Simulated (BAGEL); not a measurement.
# CH3BF (SMILES C[B]F) at CASCI(4 orbitals)/ANO-RCC-VDZP (DKH2, density fitting with svp-jkfit, 4 roots)

What is the energy difference between two shapes of CH3BF at CASCI(4 orbitals)/ANO-RCC-VDZP (DKH2, density fitting with svp-jkfit, 4 roots)? 

Program for the calculation: BAGEL 1.2.2.

2 further runs of the same task are left out: 2 that didn't finish.

## 1. The molecule

CH3BF: 6 atoms, total charge 0, spin state doublet. As SMILES, `C[B]F`. The shape is that of a PBE0-D4/def2-TZVP optimisation.

Bond lengths: C1–B2 1.554 Å, B2–F3 1.311 Å, C1–H4 1.094 Å, C1–H5 1.095 Å, C1–H6 1.094 Å. Angles: C1–B2–F3 123.9°, B2–C1–H4 109.5°, B2–C1–H5 112.9°, B2–C1–H6 109.7°, H4–C1–H5 109.3°, H4–C1–H6 105.8°, H5–C1–H6 109.3°.

## 2. The energy at CASCI(4 orbitals)/ANO-RCC-VDZP (DKH2, density fitting with svp-jkfit, 4 roots)

calc.json

```json
{ "bagel": [

{
  "title": "molecule",
  "basis": "ano-rcc-vdzp.json",
  "df_basis": "svp-jkfit",
  "angstrom": false,
  "dkh": true,
  "geometry": [
    { "atom": "C", "xyz": [ -0.57390982,  0.58675996, -0.32824543 ] },
    { "atom": "B", "xyz": [  0.54310729, -2.01747161,  0.44503050 ] },
    { "atom": "F", "xyz": [  2.80926686, -2.32228443,  1.39707452 ] },
    { "atom": "H", "xyz": [ -2.31207991,  0.93673724,  0.73604833 ] },
    { "atom": "H", "xyz": [  0.74304031,  2.15164217, -0.01814137 ] },
    { "atom": "H", "xyz": [ -1.12986725,  0.54405215, -2.31907190 ] }
  ]
},
{
  "title": "hf",
  "charge": 1
},
{
  "title": "fci",
  "nstate": 4,
  "ncore": 9,
  "nspin": 1,
  "norb": 4,
  "dipoles": true
}

]}
```

The basis set ANO-RCC-VDZP is read from a file made from the Basis Set Exchange's data (not shown).

Command:

```bash
$ BAGEL_NUM_THREADS=1 BAGEL calc.json > calc.out
```

Log:

```text
* using 1 threads per process

  ===============================================================
  ===============================================================

  *** Geometry ***

  { "atom" : "C", "xyz" : [     -0.573910,      0.586760,     -0.328245 ] },
  { "atom" : "B", "xyz" : [      0.543107,     -2.017472,      0.445030 ] },
  { "atom" : "F", "xyz" : [      2.809267,     -2.322284,      1.397075 ] },
  { "atom" : "H", "xyz" : [     -2.312080,      0.936737,      0.736048 ] },
  { "atom" : "H", "xyz" : [      0.743040,      2.151642,     -0.018141 ] },
  { "atom" : "H", "xyz" : [     -1.129867,      0.544052,     -2.319072 ] },

  Number of auxiliary basis functions:      281

  Since a DF basis is specified, we compute 2- and 3-index integrals:
    o Being stored without compression. Storage requirement is 0.007 GB

  Number of basis functions:       57
  Number of electrons      :       23

    * METHOD: MOLECULE                             0.25

  *** RHF ***

  === Nuclear Repulsion ===
    57.5849339495

      * DIIS with orbital gradients will be used.

  === RHF iteration (ano-rcc-vdzp.json) ===
      0       -163.39897913          0.02987675           0.01
      1       -163.52120449          0.02087595           0.02
      2       -163.59951972          0.00293799           0.02
      3       -163.60135187          0.00098516           0.02
      4       -163.60157989          0.00015675           0.02
      5       -163.60158881          0.00003535           0.02
      6       -163.60158929          0.00001017           0.02
      7       -163.60158933          0.00000260           0.02
      8       -163.60158934          0.00000068           0.02
      9       -163.60158934          0.00000026           0.02
     10       -163.60158934          0.00000010           0.02
     11       -163.60158934          0.00000003           0.02
     12       -163.60158934          0.00000001           0.02
    * SCF iteration converged.

    * Permanent dipole moment:
           (    1.166914,     0.354651,     0.425253) a.u.

    * METHOD: HF                                   0.66

  ---------------------------
        FCI calculation
  ---------------------------

  Performs exactly the same way as Knowles & Handy 1984 CPL

  o alpha-beta strings
      length:            10
  o size of the space
      determinant space:  24
      spin-adapted space: 20

  o single displacement lists (alpha)
      length:            24
  o single displacement lists (beta)
      length:            36
 Constructing space of all determinants that can formed by removing 1 electron from 3 alpha and 2 beta electrons.

 Space is made up of 4 determinants.
  o forming links

     guess   0:   closed 11..                 open ..1.
     guess   1:   closed 11..                 open ...1
     guess   2:   closed 1.1.                 open .1..
     guess   3:   closed 1...                 open .111

  === FCI iteration ===

      0  0      -163.86514653     1.01e-02      0.00
      0  1      -163.76250024     7.76e-03      0.00
      0  2      -163.42369524     2.44e-02      0.00
      0  3      -163.39776314     1.80e-02      0.00

      1  0      -163.86846152     1.46e-03      0.00
      1  1      -163.76515498     9.21e-04      0.00
      1  2      -163.44696465     5.70e-03      0.00
      1  3      -163.41612062     6.41e-03      0.00

      2  0      -163.86851181     6.95e-05      0.00
      2  1      -163.76517667     1.18e-04      0.00
      2  2      -163.44759705     5.45e-04      0.00
      2  3      -163.42130689     2.52e-03      0.00

      3  0      -163.86851194     1.13e-06      0.00
      3  1      -163.76517702     1.04e-05      0.00
      3  2      -163.44761394     9.43e-05      0.00
      3  3      -163.42168915     2.61e-03      0.00

      4  0 *    -163.86851194     3.26e-15      0.00
      4  1 *    -163.76517702     3.78e-15      0.00
      4  2 *    -163.44761433     3.33e-15      0.00
      4  3 *    -163.42289224     3.55e-15      0.00

     * ci vector, state   0, <S^2> = 0.7500
       22a.     0.9971784234
       a2ab     0.0530857475

     * ci vector, state   1, <S^2> = 0.7500
       22.a    -0.9968816581
       a2.2    -0.0644224508

     * ci vector, state   2, <S^2> = 0.7500
       2a2.    -0.9647021162
       2a.2     0.2054981600
       ba2a     0.1049515513
       aa2b    -0.0904279119
       b2aa    -0.0688312341

     * ci vector, state   3, <S^2> = 0.7500
       2baa     0.6927913973
       a22.     0.4994047448
       2aba     0.3496350053
       2aab    -0.3431563920
       a2.2    -0.1170585600
       aba2     0.0890500892
       .22a    -0.0558616837

    * Permanent dipole moment: state 0
           (    0.185175,    -1.095531,     0.211583) a.u.

    * Permanent dipole moment: state 1
           (    0.502523,    -0.473284,     0.260806) a.u.

    * Permanent dipole moment: state 2
           (    0.638938,    -4.024988,     0.755502) a.u.

    * Permanent dipole moment: state 3
           (    1.036499,    -3.646319,     0.875525) a.u.

    * Permanent dipole moment: states 1 0
           (   -0.240512,     0.074966,     0.598480) a.u.

    * Permanent dipole moment: states 2 0
           (    0.047423,     0.044304,     0.018798) a.u.

    * Permanent dipole moment: states 2 1
           (   -0.033305,     0.013231,     0.081127) a.u.

    * Permanent dipole moment: states 3 0
           (   -0.172682,     0.061821,     0.424372) a.u.

    * Permanent dipole moment: states 3 1
           (    0.029616,     0.192358,    -0.008740) a.u.

    * Permanent dipole moment: states 3 2
           (    0.100373,    -0.031340,    -0.253628) a.u.

    * METHOD: FCI                                  0.05

  ===============================================================
```

Wall time 1.1 s (1 thread of Arm Neoverse N1, shared host).

The roots found:

```
excited state  energy (eV)
            1        2.812
            2       11.453
            3       12.126
```

## 3. The distorted shape

input.json

```json
{ "bagel" : [

{
  "title" : "molecule",
  "basis" : "ano-rcc-vdzp.json",
  "df_basis" : "svp-jkfit",
  "angstrom" : false,
  "dkh" : true,
  "geometry" : [
    { "atom" : "C", "xyz" : [    -0.63176001,     0.68783007,    -0.35357154 ] },
    { "atom" : "B", "xyz" : [     0.62229248,    -1.98566185,     0.44620591 ] },
    { "atom" : "F", "xyz" : [     2.88995060,    -2.24423308,     1.40745668 ] },
    { "atom" : "H", "xyz" : [    -2.33343382,     0.92562565,     0.66566548 ] },
    { "atom" : "H", "xyz" : [     0.78509995,     2.19917823,    -0.12014501 ] },
    { "atom" : "H", "xyz" : [    -1.06329409,     0.46615197,    -2.37396089 ] }
  ]
},

{
  "title" : "hf",
  "charge" : 1
},

{
  "title" : "fci",
  "nstate" : 4,
  "ncore" : 9,
  "nspin" : 1,
  "norb" : 4,
  "dipoles" : true
}

]}
```

The basis set ANO-RCC-VDZP is read from a file made from the Basis Set Exchange's data (not shown).

Command:

```bash
$ BAGEL_NUM_THREADS=1 BAGEL input.json > input.out
```

Log:

```text
* using 1 threads per process

  ===============================================================
  ===============================================================

  *** Geometry ***

  { "atom" : "C", "xyz" : [     -0.631760,      0.687830,     -0.353572 ] },
  { "atom" : "B", "xyz" : [      0.622292,     -1.985662,      0.446206 ] },
  { "atom" : "F", "xyz" : [      2.889951,     -2.244233,      1.407457 ] },
  { "atom" : "H", "xyz" : [     -2.333434,      0.925626,      0.665665 ] },
  { "atom" : "H", "xyz" : [      0.785100,      2.199178,     -0.120145 ] },
  { "atom" : "H", "xyz" : [     -1.063294,      0.466152,     -2.373961 ] },

  Number of auxiliary basis functions:      281

  Since a DF basis is specified, we compute 2- and 3-index integrals:
    o Being stored without compression. Storage requirement is 0.007 GB

  Number of basis functions:       57
  Number of electrons      :       23

    * METHOD: MOLECULE                             0.25

  *** RHF ***

  === Nuclear Repulsion ===
    56.9206596965

      * DIIS with orbital gradients will be used.

  === RHF iteration (ano-rcc-vdzp.json) ===
      0       -163.39397510          0.03004537           0.01
      1       -163.51815050          0.02113519           0.02
      2       -163.59873958          0.00296670           0.02
      3       -163.60062974          0.00101192           0.02
      4       -163.60088041          0.00016593           0.02
      5       -163.60089117          0.00003964           0.02
      6       -163.60089192          0.00001360           0.02
      7       -163.60089201          0.00000442           0.02
      8       -163.60089203          0.00000119           0.02
      9       -163.60089203          0.00000053           0.02
     10       -163.60089203          0.00000021           0.02
     11       -163.60089203          0.00000005           0.02
     12       -163.60089203          0.00000001           0.02
     13       -163.60089203          0.00000000           0.02
    * SCF iteration converged.

    * Permanent dipole moment:
           (    1.103226,     0.362979,     0.450829) a.u.

    * METHOD: HF                                   0.67

  ---------------------------
        FCI calculation
  ---------------------------

  Performs exactly the same way as Knowles & Handy 1984 CPL

  o alpha-beta strings
      length:            10
  o size of the space
      determinant space:  24
      spin-adapted space: 20

  o single displacement lists (alpha)
      length:            24
  o single displacement lists (beta)
      length:            36
 Constructing space of all determinants that can formed by removing 1 electron from 3 alpha and 2 beta electrons.

 Space is made up of 4 determinants.
  o forming links

     guess   0:   closed 11..                 open ..1.
     guess   1:   closed 11..                 open ...1
     guess   2:   closed 1.1.                 open .1..
     guess   3:   closed 1...                 open .111

  === FCI iteration ===

      0  0      -163.86264379     1.32e-02      0.00
      0  1      -163.76117593     1.27e-02      0.00
      0  2      -163.47216953     2.19e-02      0.00
      0  3      -163.42537338     2.76e-02      0.00

      1  0      -163.86938774     3.13e-03      0.00
      1  1      -163.76795002     2.93e-03      0.00
      1  2      -163.52673907     1.26e-02      0.00
      1  3      -163.47650097     1.19e-02      0.00

      2  0      -163.86962514     4.94e-04      0.00
      2  1      -163.76815501     2.69e-04      0.00
      2  2      -163.53447047     2.71e-03      0.00
      2  3      -163.48461303     5.00e-03      0.00

      3  0      -163.86963019     5.02e-05      0.00
      3  1      -163.76815696     1.76e-05      0.00
      3  2      -163.53473702     3.35e-04      0.00
      3  3      -163.48597068     1.34e-03      0.00

      4  0 *    -163.86963024     3.03e-15      0.00
      4  1 *    -163.76815696     7.78e-15      0.00
      4  2 *    -163.53474055     3.06e-15      0.00
      4  3 *    -163.48607551     5.75e-15      0.00

     * ci vector, state   0, <S^2> = 0.7500
       22a.     0.9912315717
       a22.    -0.0905220892
       2a2.     0.0645025381

     * ci vector, state   1, <S^2> = 0.7500
       22.a     0.9923281083
       a2ba    -0.0580997369
       2aab     0.0534326525
       a2ab    -0.0509742450

     * ci vector, state   2, <S^2> = 0.7500
       2a2.    -0.7659550650
       a22.     0.5790884356
       2a.2     0.1908977164
       a2.2    -0.1433624535
       22a.     0.0898880580
       aa2b    -0.0545600975

     * ci vector, state   3, <S^2> = 0.7500
       2baa    -0.6742693818
       2aba    -0.4086520815
       b2aa     0.3979896357
       2aab     0.2656173002
       a2ba     0.2429716014
       a2ab    -0.1550180343
       ab2a     0.1374577254
       2.2a    -0.1371500667
       ba2a     0.1102739726
       .22a    -0.0915428273

    * Permanent dipole moment: state 0
           (    0.228048,    -0.938186,     0.230745) a.u.

    * Permanent dipole moment: state 1
           (    0.554619,    -0.510440,     0.333378) a.u.

    * Permanent dipole moment: state 2
           (    0.739674,    -3.307754,     0.672248) a.u.

    * Permanent dipole moment: state 3
           (    1.167081,    -2.338805,     0.748038) a.u.

    * Permanent dipole moment: states 1 0
           (   -0.227688,     0.066861,     0.533947) a.u.

    * Permanent dipole moment: states 2 0
           (   -0.121142,    -0.556688,     0.014513) a.u.

    * Permanent dipole moment: states 2 1
           (    0.050728,    -0.053039,    -0.123039) a.u.

    * Permanent dipole moment: states 3 0
           (    0.289979,    -0.047340,    -0.724980) a.u.

    * Permanent dipole moment: states 3 1
           (   -0.081239,    -1.009289,     0.081980) a.u.

    * Permanent dipole moment: states 3 2
           (   -0.067957,     0.052022,     0.193315) a.u.

    * METHOD: FCI                                  0.05

  ===============================================================
```

Wall time 1.1 s (1 thread of Arm Neoverse N1, shared host).

The roots found:

```
excited state  energy (eV)
            1        2.761
            2        9.113
            3       10.437
```

## 4. Results

Level: CASCI(4 orbitals)/ANO-RCC-VDZP (DKH2, density fitting with svp-jkfit, 4 roots), 9 inactive orbitals.

| quantity | value |
| --- | --- |
| first shape: energy of the lowest of 4 roots | -163.86851 Eh |
| first shape: dipole moment (lowest root) | 2.87 D |
| first shape: lowest excitation energy | 2.81 eV |
| distorted shape: energy of the lowest of 4 roots | -163.86963 Eh |
| distorted shape: dipole moment (lowest root) | 2.52 D |
| distorted shape: lowest excitation energy | 2.76 eV |
| energy change with the atoms displaced | -0.030 eV |

In words: With the atoms displaced the energy falls by 0.03 eV (2.9 kJ/mol). The first shape isn't relaxed at this level, so the change isn't measured from a minimum.
